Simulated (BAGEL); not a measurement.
**C3HNO (SMILES N#CC=C=O) at B3LYP/def2-SVPD (density fitting with qzvpp-jkfit)**

Aim: the energy change on altering one bond length of C3HNO at B3LYP/def2-SVPD (density fitting with qzvpp-jkfit), from 2 runs. 

Program for the calculation: BAGEL 1.2.2.

1 further run of the same task is left out (set aside as unsound or not needed).

## Step 1: Starting point

C3HNO has 6 atoms, charge 0, and is taken as a singlet. As SMILES, `N#CC=C=O`. The coordinates come from a GFN2-xTB relaxation.

Bond lengths: N1–C2 1.145 Å, C2–C3 1.405 Å, C3–C4 1.304 Å, C4–O5 1.154 Å, C3–H6 1.078 Å. Angles: N1–C2–C3 178.5°, C2–C3–C4 121.6°, C3–C4–O5 179.7°, C2–C3–H6 117.1°, C4–C3–H6 121.3°.

## Step 2: The energy at B3LYP/def2-SVPD (density fitting with qzvpp-jkfit)

File input.json:

```json
{ "bagel" : [

{
  "title" : "molecule",
  "basis" : "def2-svpd.json",
  "df_basis" : "qzvpp-jkfit",
  "angstrom" : "true",
  "geometry" : [
    { "atom" : "N", "xyz" : [    0.319850,   -2.191310,    0.741300 ] },
    { "atom" : "C", "xyz" : [    0.290700,   -1.077520,    0.476500 ] },
    { "atom" : "C", "xyz" : [    0.281600,    0.295720,    0.177810 ] },
    { "atom" : "C", "xyz" : [   -0.571500,    0.806770,   -0.665180 ] },
    { "atom" : "O", "xyz" : [   -1.328460,    1.253510,   -1.412850 ] },
    { "atom" : "H", "xyz" : [    1.007820,    0.912820,    0.682410 ] }
  ]
},
{
  "title" : "ks",
  "xc_func" : "b3lyp"
},
{
  "title" : "print",
  "file" : "orbitals.molden",
  "orbitals" : "true"
}

]}
```

The basis set def2-SVPD is read from a file made from the Basis Set Exchange's data (not shown).

Launch:

```console
$ BAGEL_NUM_THREADS=1 BAGEL input.json > input.out
```

What it wrote:

```text
* using 1 threads per process

  ===============================================================
  ===============================================================

  *** Geometry ***

  { "atom" : "N", "xyz" : [      0.604429,     -4.140976,      1.400854 ] },
  { "atom" : "C", "xyz" : [      0.549343,     -2.036218,      0.900454 ] },
  { "atom" : "C", "xyz" : [      0.532147,      0.558830,      0.336012 ] },
  { "atom" : "C", "xyz" : [     -1.079978,      1.524574,     -1.257008 ] },
  { "atom" : "O", "xyz" : [     -2.510426,      2.368791,     -2.669900 ] },
  { "atom" : "H", "xyz" : [      1.904504,      1.724980,      1.289568 ] },

  Number of auxiliary basis functions:      397

  Since a DF basis is specified, we compute 2- and 3-index integrals:
    o Being stored without compression. Storage requirement is 0.039 GB

  Number of basis functions:      111
  Number of electrons      :       34

    * METHOD: MOLECULE                             0.15

  *** Kohn-Sham DFT ***

    * Removing 10009 points whose weight is below 1.00e-10
    * Grid points: 79427

  === Nuclear Repulsion ===
   125.8504628739

       - DIIS with orbital gradients will be used.

  === KS iteration (b3lyp / def2-svpd.json) ===
      0       -209.56241097          0.11387396           0.27
      1       -164.11219041          0.20921709           0.26
      2       -181.12488338          0.18571052           0.26
      3       -209.87037797          0.16403242           0.26
      4       -230.56302137          0.13338677           0.27
      5       -244.55070579          0.01402237           0.26
      6       -244.57557248          0.01333416           0.26
      7       -244.65737447          0.00459405           0.26
      8       -244.65833288          0.00431924           0.27
      9       -244.66612490          0.00152669           0.27
     10       -244.66666109          0.00100119           0.27
     11       -244.66723344          0.00017530           0.27
     12       -244.66724720          0.00006687           0.27
     13       -244.66724888          0.00003726           0.26
     14       -244.66724946          0.00001523           0.26
     15       -244.66724957          0.00000374           0.26
     16       -244.66724957          0.00000195           0.26
     17       -244.66724957          0.00000224           0.26
     18       -244.66724957          0.00000028           0.26
     19       -244.66724957          0.00000011           0.26
     20       -244.66724957          0.00000003           0.26
     21       -244.66724957          0.00000001           0.26
    * SCF iteration converged.

    * Permanent dipole moment:
           (   -0.190727,    -1.398594,     0.130119) a.u.

    * METHOD: KS                                   6.14

    * METHOD: PRINT                                0.02

  ===============================================================
```

Run time: 6.6 s. Hardware: 1 thread of Arm Neoverse V2, shared host; peak memory 0.41 GiB.

## Step 3: The distorted shape, same level

File calc.json:

```json
{ "bagel": [

{
  "title": "molecule",
  "basis": "def2-svpd.json",
  "df_basis": "qzvpp-jkfit",
  "angstrom": true,
  "geometry": [
    { "atom": "N", "xyz": [    0.322580,   -2.603291,    0.830909 ] },
    { "atom": "C", "xyz": [    0.293430,   -1.489501,    0.566109 ] },
    { "atom": "C", "xyz": [    0.281600,    0.295720,    0.177810 ] },
    { "atom": "C", "xyz": [   -0.571500,    0.806770,   -0.665180 ] },
    { "atom": "O", "xyz": [   -1.328460,    1.253510,   -1.412850 ] },
    { "atom": "H", "xyz": [    1.007820,    0.912820,    0.682410 ] }
  ]
},
{ "title": "ks", "xc_func": "b3lyp" },
{ "title": "print", "file": "orbitals.molden", "orbitals": true }

]}
```

The basis set def2-SVPD is read from a file made from the Basis Set Exchange's data (not shown).

Launch:

```console
$ BAGEL_NUM_THREADS=1 BAGEL calc.json > calc.out
```

What it wrote:

```text
* using 1 threads per process

  ===============================================================
  ===============================================================

  *** Geometry ***

  { "atom" : "N", "xyz" : [      0.609588,     -4.919507,      1.570190 ] },
  { "atom" : "C", "xyz" : [      0.554502,     -2.814749,      1.069791 ] },
  { "atom" : "C", "xyz" : [      0.532147,      0.558830,      0.336012 ] },
  { "atom" : "C", "xyz" : [     -1.079978,      1.524574,     -1.257008 ] },
  { "atom" : "O", "xyz" : [     -2.510426,      2.368791,     -2.669900 ] },
  { "atom" : "H", "xyz" : [      1.904504,      1.724980,      1.289568 ] },

  Number of auxiliary basis functions:      397

  Since a DF basis is specified, we compute 2- and 3-index integrals:
    o Being stored without compression. Storage requirement is 0.039 GB

  Number of basis functions:      111
  Number of electrons      :       34

    * METHOD: MOLECULE                             0.15

  *** Kohn-Sham DFT ***

    * Removing 9445 points whose weight is below 1.00e-10
    * Grid points: 79991

  === Nuclear Repulsion ===
   118.1273482562

       - DIIS with orbital gradients will be used.

  === KS iteration (b3lyp / def2-svpd.json) ===
      0       -203.19634272          0.11932679           0.27
      1       -161.16579160          0.13782795           0.26
      2       -177.62938885          0.17839510           0.27
      3       -212.70216146          0.09692102           0.26
      4       -233.46852538          0.10837266           0.26
      5       -225.20769402          0.12504545           0.27
      6       -235.99440167          0.09522165           0.26
      7       -219.92564537          0.14497264           0.26
      8       -231.47304719          0.11576354           0.27
      9       -208.00344175          0.11822463           0.26
     10       -236.19822822          0.09469960           0.27
     11       -229.35457533          0.10689743           0.26
     12       -235.13351704          0.09952449           0.26
     13       -235.20624040          0.09904533           0.25
     14       -234.78146430          0.10223132           0.26
     15       -205.36501764          0.13243493           0.26
     16       -236.06180586          0.10057505           0.26
     17       -242.78329121          0.05517617           0.26
     18       -229.10829943          0.12503340           0.26
     19       -236.80913818          0.12363834           0.26
     20       -241.33763258          0.07401455           0.26
     21       -228.79112688          0.10712485           0.26
     22       -243.24277265          0.04343110           0.26
     23       -244.41942597          0.01786478           0.26
     24       -244.45249524          0.01679410           0.26
     25       -244.59441391          0.00489191           0.26
     26       -244.59867841          0.00403579           0.26
     27       -244.60726896          0.00105675           0.26
     28       -244.60787176          0.00037983           0.26
     29       -244.60790467          0.00029526           0.26
     30       -244.60795105          0.00004492           0.26
     31       -244.60795171          0.00002647           0.26
     32       -244.60795175          0.00002653           0.26
     33       -244.60795210          0.00000194           0.26
     34       -244.60795211          0.00000131           0.26
     35       -244.60795211          0.00000079           0.26
     36       -244.60795211          0.00000026           0.26
     37       -244.60795211          0.00000003           0.26
     38       -244.60795211          0.00000001           0.26
     39       -244.60795211          0.00000002           0.26
     40       -244.60795211          0.00000001           0.26
    * SCF iteration converged.

    * Permanent dipole moment:
           (   -0.215536,    -1.355168,     0.099028) a.u.

    * METHOD: KS                                  11.03

    * METHOD: PRINT                                0.02

  ===============================================================
```

Run time: 11 s. Hardware: 1 thread of Arm Neoverse V2, shared host; peak memory 0.41 GiB.

## Step 4: Summary of results

Level: B3LYP/def2-SVPD (density fitting with qzvpp-jkfit).

| quantity | value |
| --- | --- |
| first shape: total energy | -244.66725 Eh |
| first shape: dipole moment | 3.60 D |
| first shape: HOMO energy | -7.81 eV |
| first shape: LUMO energy | -2.61 eV |
| first shape: HOMO–LUMO gap | 5.20 eV |
| distorted shape: total energy | -244.60795 Eh |
| distorted shape: dipole moment | 3.50 D |
| distorted shape: HOMO energy | -8.12 eV |
| distorted shape: LUMO energy | -3.42 eV |
| distorted shape: HOMO–LUMO gap | 4.70 eV |
| energy change with the C2–C3 bond stretched from 1.405 to 1.827 Å | 1.614 eV |

**Reading.** With the C2–C3 bond stretched from 1.405 to 1.827 Å the energy rises by 1.61 eV (156 kJ/mol). The first shape isn't relaxed at this level, so the change isn't measured from a minimum.
